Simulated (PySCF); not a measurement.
Species: C4H7NO.
Geometry (GFN2-xTB, Å), atoms numbered from 1 in this order:
```xyz
13
C4H7NO angstrom
C     -0.935    1.364    0.836
C     -0.363    0.345    0.203
C     -1.127   -0.709   -0.526
N      1.036    0.236    0.210
C      1.820   -0.710   -0.362
O      1.473   -1.663   -1.007
H     -0.361    2.112    1.356
H     -2.002    1.481    0.853
H     -0.911   -1.690   -0.109
H     -0.832   -0.732   -1.573
H     -2.193   -0.513   -0.455
H      1.503    0.975    0.718
H      2.889   -0.495   -0.159
```

Method: PBE0/def2-SVPD in PySCF (dipole) on a GFN2-xTB geometry, gas phase.

Take the most abundant isotopes and a rigid rotor. The values belong to one conformer with, in the numbering `[CH2:1]=[C:2]([CH3:3])[NH:4][CH:5]=[O:6]`, C1–C2–N4–C5 180°, C2–N4–C5–O6 0°.

(1) Give the principal moments of inertia and the rotational constants in cm⁻¹.

(2) What kind of rotor is it?

(3) What does the inertial defect say?

(4) Give the other two planar moments, Paa and Pbb, and the rms extents of the mass along the axes.

(5) Where do the levels up to J = 3 lie, in MHz?

(6) Predict some low-J microwave lines.

(7) Estimate the classical rotational partition function at 10 K, 25 K and 500 K.

Results:

(1) Ia = 67.55, Ib = 185.70, Ic = 250.16 u·Å²; 505379 MHz·u·Å²/I gives 7482, 2721 and 2020 MHz, that is A = 0.24957, B = 0.09078, C = 0.06739 cm⁻¹.

(2) An asymmetric top. Ray's parameter κ = (2B − A − C)/(A − C) = -0.743; −1 is the prolate and +1 the oblate limit.

(3) Not planar: Δ = Ic − Ia − Ib = -3.09 u·Å². For a rigid frame Δ = −2 Σ m c², so Σ m c² = 1.55 u·Å² lies off the ab plane, practically all of it from hydrogen. The atom farthest from that plane is 0.88 Å away.

(4) Paa = Σ m a² = (Ib + Ic − Ia)/2 = 184.15 and Pbb = Σ m b² = (Ia + Ic − Ib)/2 = 66.00 u·Å². With the mass M = 85.05 u, the rms extents √(P/M) along a, b and c are 1.47, 0.88, 0.13 Å.

(5) Above 0(0,0):
J = 1: 1(0,1) 4742, 1(1,1) 9502, 1(1,0) 10203
J = 2: 2(0,2) 14153, 2(1,2) 18284, 2(1,1) 20388, 2(2,1) 34669, 2(2,0) 34741
J = 3: 3(0,3) 28096, 3(1,3) 31415, 3(1,2) 35618, 3(2,2) 48894, 3(2,1) 49249, 3(3,1) 74492, 3(3,0) 74496
Those of J = 1 are B + C, A + C and A + B.

(6) The dipole components are |μa| = 1.93 D, |μb| = 2.31 D, |μc| = 0.00 D; the mirror of this Cs structure is the ab plane, so μc vanishes by symmetry and there are no c-type lines. The squared components, which scale the intensities, stand as 0.70 : 1.00 (a : b). Some of the stronger lines:

```
type  branch         J(Ka,Kc)    MHz  lower level (cm⁻¹)
   a       R  1(0,1) ← 0(0,0)   4742               0.000
   a       R  2(0,2) ← 1(0,1)   9412               0.158
   b       R  1(1,1) ← 0(0,0)   9502               0.000
   b       R  2(1,2) ← 1(0,1)  13543               0.158
   a       R  3(0,3) ← 2(0,2)  13942               0.472
   b       Q  2(2,0) ← 2(1,1)  14353               0.680
   a       R  3(2,1) ← 2(2,0)  14508               1.159
   a       R  3(1,2) ← 2(1,1)  15230               0.680
   a       R  4(3,2) ← 3(3,1)  19098               2.485
   b       R  3(3,0) ← 2(2,1)  39827               1.156
```

(7) Point group Cs, symmetry number σ = 1; q = (√π/σ)·√((kT/h)³/(ABC)), k/h = 20836.6 MHz/K: 831 at 10 K, 3290 at 25 K, 294000 at 500 K.

Whether it is a minimum is left open (no frequencies). Zero-point vibration and centrifugal distortion are left out. A rigid rotor knows nothing of internal rotation, which can split or shift real lines. Quadrupole hyperfine structure (14N) is left out.

The TDDFT PBE0/def2-SVPD run behind this (13 atoms in its input) needed 16 s on one thread of Intel Xeon 6975P-C, with a peak memory of 0.74 GiB. The host was shared, so the time is rough.
